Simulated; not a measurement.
The structure below was handed to an optimiser as a first guess. [ammonia]+ (intended: bonds N1–H2, N1–H3, N1–H4), every atom displaced at random, sigma 0.10 A.

```xyz
4

N     -0.1061     0.0394     0.1730
H     -0.4758    -0.7068     0.0116
H     -0.3054     0.8510    -0.2287
H      0.8873    -0.1836     0.0441
```
Charge +1, spin multiplicity 2.

Question: Does this structure survive relaxation with frozen-core CCSD(T)/def2-TZVP, unrestricted as run, and what comes out?

Answer: After 6 energy evaluations the energy has fallen by 169.4 kJ/mol and the intended bonds are there. The end point (D3h): minimum.

Final geometry:
Distances (Å): N1–H2 1.026, N1–H3 1.026, N1–H4 1.026; angles (°): H2–N1–H3 120.0, H2–N1–H4 120.0, H3–N1–H4 120.0.

At the end point <S²> of the reference = 0.76. Bonds are judged by distance (1.2 times the sum of covalent radii, 1.32 for bridging hydrogen, 1.5 where pieces are held stiffly; atoms across a flat four-ring of two O, N, S or halogen bridges, and doubly bridged s-block atoms, are not joined).
